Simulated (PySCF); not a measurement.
Gas-phase reaction: 2 CHCl2 + 2 CH3 ⇌ 2 Cl2 + C4H8 (1-butene)

Method: PySCF energies plus ideal-gas RRHO corrections (1 bar). S°(298 K) at PBE0/def2-TZVP differs from the NASA 1993 table for C4H8 (1-butene) (-15 J/mol/K); whether the harmonic model or the table's entry is off was not settled. † marks an energy on the PBE0/def2-TZVP geometry and frequencies; other levels use their own. MP2 and CCSD(T) freeze the core. 6-31G* has spherical d functions here. Open shells (unrestricted): CHCl2 (multiplicity 2), CH3 (multiplicity 2); the rest are closed-shell singlets. B3LYP is the form with VWN-RPA correlation. CHCl2: computed as isolated molecules; such fragments, hydroxides, amides, oligomers or adducts are transient or little studied in the gas. MP2 isn't extrapolated to the basis-set limit; its ΔH°(298 K) is -442.8 kJ in def2-SVP and -465.2 kJ in def2-TZVPP. CCSD(T) isn't extrapolated to the basis-set limit. The harmonic model lacks anharmonicity and excited electronic states, which grow with temperature; levels with a mode under 35 cm⁻¹ are left out. Internal rotation in C4H8 (1-butene) is treated as a harmonic vibration of one conformer, which makes the entropy rough.

```csv
level,"ΔE electronic, kJ","ΔH°(298 K), kJ","ΔS°(298 K), J/K","ΔG°(1000 K), kJ"
B3LYP/def2-TZVP†,-468,-426,-214,-203
BLYP/def2-TZVP†,-469,-427,-214,-203
CCSD(T)/def2-SVP†,-481,-439,-214,-215
HF/6-31G*,-253,-204,-218,25
HF/def2-TZVP†,-275,-233,-214,-10
MP2/def2-SVP†,-485,-443,-214,-219
PBE/def2-TZVP†,-481,-439,-214,-215
```
ΔH° is lowest at MP2/def2-SVP† and highest at HF/6-31G*. No reference value is set beside these.
